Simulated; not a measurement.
**Molecular dynamics of C$_{2}$H$_{7}$Si**

The input (input.yaml):

```yaml
crystal:
  periodic: [false, false, false]
  atoms:
    - { symbol: H, position_ang: [0.0098, 0.0879, 0.3794] }
    - { symbol: C, position_ang: [0.398, 1.2041, -0.3542] }
    - { symbol: C, position_ang: [0.35, 1.1669, -1.6597] }
    - { symbol: Si, position_ang: [-0.4634, -1.4633, 1.3192] }
    - { symbol: H, position_ang: [0.7192, 2.0305, 0.2529] }
    - { symbol: H, position_ang: [0.0107, 0.2937, -2.1974] }
    - { symbol: H, position_ang: [0.6397, 2.0091, -2.2793] }
    - { symbol: H, position_ang: [-0.231, -1.1313, 2.7151] }
    - { symbol: H, position_ang: [-1.8642, -1.7059, 1.0084] }
    - { symbol: H, position_ang: [0.4313, -2.4917, 0.8155] }
magnetization:
  spin_polarized: true
  initial_magnetization: 1
basis:
  gaussian: { orbitals: "6-31G" }
hamiltonian:
  xc: pbe
md:
  timestep: 0.5
  n_steps: 150
  ensemble: nve
  temperature: 1000.0
  initial_velocities: maxwell_boltzmann
  seed: 715975
```

Run as:

```bash
$ dft run input.yaml --threads 1 --pin off --max-ram 2048MiB --backend cpu --events-out ev --progress --plain --runs-dir out
```

It starts from a rough guess of a transition structure, not a stationary point.

Output, in part (one step line in 6, the closing report, with atoms numbered from 0):

```
md step     0: t =     0.00 fs  T =  1000.0 K  F+E_penalty+E_count = -10053.15875292 eV  E_kin = 1.034080 eV  conserved = -10052.12467293 eV  (27 SCF iters)
md step     6: t =     3.00 fs  T =   829.1 K  F+E_penalty+E_count = -10052.97676298 eV  E_kin = 0.857361 eV  conserved = -10052.11940209 eV  (28 SCF iters)
md step    12: t =     6.00 fs  T =  1118.7 K  F+E_penalty+E_count = -10053.28527544 eV  E_kin = 1.156805 eV  conserved = -10052.12847017 eV  (27 SCF iters)
md step    18: t =     9.00 fs  T =   894.8 K  F+E_penalty+E_count = -10053.05153824 eV  E_kin = 0.925339 eV  conserved = -10052.12619932 eV  (28 SCF iters)
md step    24: t =    12.00 fs  T =   820.4 K  F+E_penalty+E_count = -10052.96821629 eV  E_kin = 0.848406 eV  conserved = -10052.11981056 eV  (29 SCF iters)
md step    30: t =    15.00 fs  T =   948.6 K  F+E_penalty+E_count = -10053.10333838 eV  E_kin = 0.980967 eV  conserved = -10052.12237097 eV  (29 SCF iters)
md step    36: t =    18.00 fs  T =  1106.6 K  F+E_penalty+E_count = -10053.26820025 eV  E_kin = 1.144301 eV  conserved = -10052.12389958 eV  (28 SCF iters)
md step    42: t =    21.00 fs  T =   902.3 K  F+E_penalty+E_count = -10053.05162579 eV  E_kin = 0.933008 eV  conserved = -10052.11861766 eV  (26 SCF iters)
md step    48: t =    24.00 fs  T =  1231.8 K  F+E_penalty+E_count = -10053.39675688 eV  E_kin = 1.273756 eV  conserved = -10052.12300063 eV  (27 SCF iters)
md step    54: t =    27.00 fs  T =   760.6 K  F+E_penalty+E_count = -10052.90644874 eV  E_kin = 0.786565 eV  conserved = -10052.11988344 eV  (28 SCF iters)
md step    60: t =    30.00 fs  T =  1114.7 K  F+E_penalty+E_count = -10053.27606276 eV  E_kin = 1.152731 eV  conserved = -10052.12333208 eV  (29 SCF iters)
md step    66: t =    33.00 fs  T =   996.1 K  F+E_penalty+E_count = -10053.14923713 eV  E_kin = 1.030042 eV  conserved = -10052.11919525 eV  (27 SCF iters)
md step    72: t =    36.00 fs  T =  1069.4 K  F+E_penalty+E_count = -10053.22817403 eV  E_kin = 1.105833 eV  conserved = -10052.12234088 eV  (27 SCF iters)
md step    78: t =    39.00 fs  T =  1095.9 K  F+E_penalty+E_count = -10053.25477504 eV  E_kin = 1.133200 eV  conserved = -10052.12157465 eV  (27 SCF iters)
md step    84: t =    42.00 fs  T =  1298.6 K  F+E_penalty+E_count = -10053.47032488 eV  E_kin = 1.342904 eV  conserved = -10052.12742044 eV  (29 SCF iters)
md step    90: t =    45.00 fs  T =   765.8 K  F+E_penalty+E_count = -10052.90936337 eV  E_kin = 0.791884 eV  conserved = -10052.11747982 eV  (28 SCF iters)
md step    96: t =    48.00 fs  T =  1318.8 K  F+E_penalty+E_count = -10053.48813671 eV  E_kin = 1.363740 eV  conserved = -10052.12439699 eV  (29 SCF iters)
md step   102: t =    51.00 fs  T =   809.9 K  F+E_penalty+E_count = -10052.95622701 eV  E_kin = 0.837505 eV  conserved = -10052.11872181 eV  (30 SCF iters)
md step   108: t =    54.00 fs  T =  1309.1 K  F+E_penalty+E_count = -10053.48349451 eV  E_kin = 1.353739 eV  conserved = -10052.12975542 eV  (30 SCF iters)
md step   114: t =    57.00 fs  T =  1333.7 K  F+E_penalty+E_count = -10053.50560717 eV  E_kin = 1.379115 eV  conserved = -10052.12649236 eV  (30 SCF iters)
md step   120: t =    60.00 fs  T =   942.7 K  F+E_penalty+E_count = -10053.09482452 eV  E_kin = 0.974872 eV  conserved = -10052.11995281 eV  (27 SCF iters)
md step   126: t =    63.00 fs  T =  1037.5 K  F+E_penalty+E_count = -10053.19398810 eV  E_kin = 1.072833 eV  conserved = -10052.12115510 eV  (29 SCF iters)
md step   132: t =    66.00 fs  T =  1108.0 K  F+E_penalty+E_count = -10053.26904761 eV  E_kin = 1.145722 eV  conserved = -10052.12332568 eV  (28 SCF iters)
md step   138: t =    69.00 fs  T =  1283.8 K  F+E_penalty+E_count = -10053.45483712 eV  E_kin = 1.327541 eV  conserved = -10052.12729619 eV  (27 SCF iters)
md step   144: t =    72.00 fs  T =  1105.5 K  F+E_penalty+E_count = -10053.26427689 eV  E_kin = 1.143210 eV  conserved = -10052.12106677 eV  (30 SCF iters)
md step   150: t =    75.00 fs  T =  1202.5 K  F+E_penalty+E_count = -10053.36866254 eV  E_kin = 1.243469 eV  conserved = -10052.12519348 eV  (32 SCF iters)
Total energy: -10053.36870043 eV, -369.4544853226 hartree
Atom 0 at    -0.909497     0.971442    -0.617197 Å, force     1.951731     0.854318    -0.521225 eV/Å
Atom 1 at     0.097636     1.523262    -0.811258 Å, force     1.358214     0.656962    -2.000821 eV/Å
Atom 2 at     0.833784     1.660022    -2.002901 Å, force    -1.318917    -0.274543     1.282365 eV/Å
Atom 3 at    -0.598112    -1.839352     1.690944 Å, force     0.006816    -0.689431     2.144681 eV/Å
Atom 4 at     0.604676     2.127711    -0.036167 Å, force    -0.876642    -0.413963     0.554787 eV/Å
Atom 5 at     0.550674     1.175236    -2.939843 Å, force    -0.258342    -0.202777    -0.079431 eV/Å
Atom 6 at     1.745975     2.315123    -2.150943 Å, force    -0.868543    -0.634311     0.775506 eV/Å
Atom 7 at     0.813256    -1.267198     1.781773 Å, force    -0.125728     0.112271    -0.015495 eV/Å
Atom 8 at    -0.929476    -2.553642     3.226356 Å, force     0.284379     0.846687    -1.899417 eV/Å
Atom 9 at    -0.592333    -2.877698     0.608673 Å, force    -0.152969    -0.255213    -0.240950 eV/Å
Dipole moment:     0.012280     0.066928    -0.100789 e Å
```

All steps were run. The conserved energy stayed within 1.1 meV per atom of its start (net change -0.052 meV per atom), so the integration is sound. A run of 0.075 ps of so small a system gives no equilibrium averages. Limits of this set-up: no polarisation functions.

The planned step would form H1–Si4 and break H1–C2. These pairs go: H1–Si4 1.87 → 3.65 Å, H1–C2 1.39 → 1.16 Å. In the last frame they stand as before the step (other bonds may differ from the relaxed reactants and products). It ends as C2H4 + H3Si. Pairs count as bonded within 1.25 times the sum of covalent radii (0.12 Å more for H–H).

Last frame:

```xyz
10
Properties=species:S:1:pos:R:3
H -0.909 0.971 -0.617
C 0.098 1.523 -0.811
C 0.834 1.660 -2.003
Si -0.598 -1.839 1.691
H 0.605 2.128 -0.036
H 0.551 1.175 -2.940
H 1.746 2.315 -2.151
H 0.813 -1.267 1.782
H -0.929 -2.554 3.226
H -0.592 -2.878 0.609
```

Time of the run: 5.2 min on 1 thread of Intel(R) Xeon(R) CPU @ 2.80GHz (Skylake/Cascade Lake) (shared host), peak memory 0.13 GiB.
